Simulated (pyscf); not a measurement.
**Routes from O=Nb(OH)(OH)–OH**

Candidate steps break at most two bonds and form at most two. Each was searched with GFN2-xTB (tblite) first. Optimised with ωB97X-D3(BJ)/def2-SVP in PySCF. Energies: ωB97M-D3(BJ)/def2-TZVP, kJ/mol, from the reactant's lowest minimum found, singlet surface; ΔG‡ with ideal gas, 1 atm, RRHO with modes under 100 cm⁻¹ raised to 100, one conformer, R ln 2 for chiral ones without a mode under 150 cm⁻¹.

```tsv
products	type	ΔE‡	ΔE	ΔG‡ 298 K	ΔG‡ 900 K	ν‡ (cm⁻¹)
O=Nb(OH)(OH)–OH	hydrogen shift	207.7	0.0	196.3	199.9	2003i
O=Nb(=O)–OH + H₂O	elimination	212.5	+311.5	–	–	1432i
```

A dash marks a saddle under its separated products, where this table gives no free-energy barrier. Row 2: On the reactant side the descent ends in a point that may be a rotor saddle (no frequency run), 8.5 kJ/mol over the lowest minimum found and 205.4 kJ/mol under the saddle at ωB97X-D3(BJ)/def2-TZVP. On the product side the descent ends in an adduct with a Nb–O contact, 161.3 kJ/mol under the separated species and 53.5 kJ/mol under the saddle at ωB97X-D3(BJ)/def2-TZVP. 

Plain bond fissions and candidates not yet searched are not listed, and one of them may be faster. Each barrier is that of the saddle found; lower ones may exist. Elements past Kr carry the def2 core potentials, without spin-orbit coupling.
